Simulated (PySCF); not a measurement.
Consider cyclopentadiene, `C1=CCC=C1` (C5H6). Non-hydrogen atoms are numbered in `[CH:1]1=[CH:2][CH2:3][CH:4]=[CH:5]1`. These are map numbers, not IUPAC locants.

These are calculated values, ωB97X-D3(BJ)/ma-def2-TZVP in PySCF (grid level 2) at geometries from PBE0-D3(BJ)/ma-def2-SVP. The prefix ma- adds one diffuse s and one diffuse p function on all atoms but H. Zero-point and thermal terms (298.15 K, 1 bar) come from unscaled PBE0-D3(BJ)/ma-def2-SVP harmonic frequencies, with soft modes damped to free rotors in the entropy.

Task: Rank these of its positions by gas-phase deprotonation enthalpy, most acidic first.
A. C2 (alkene carbon)
B. C3 (allylic carbon)

Result: B (1495 kJ/mol), A (1693 kJ/mol).

Not ranked, since the method can't order them against a listed neighbour: C1 (1701 kJ/mol).

Task: For C3 (allylic carbon), what are ΔE (electronic) and ΔG(298 K) of the loss of the proton?

Result: ΔE = 1525 and ΔG = 1468 kJ/mol, beside ΔH = 1495 kJ/mol. The product is `c1cc[cH-]c1`.

Task: Of those listed, which site of deprotonation is favoured in toluene (IEF-PCM), and by how much?

Result: C3 (allylic carbon), by 182 kJ/mol over C2 (alkene carbon); the gas phase favours the same one.

Note: the order of C2 and C1 is undecided: the gaps lie inside the method's error (some 10 kJ/mol, one structure a species).

The PySCF run behind this (11 atoms in its input) took 11 min (wall time) on one thread of Arm Neoverse V2, with a peak memory of 0.76 GiB. The host was shared, so the time is rough.
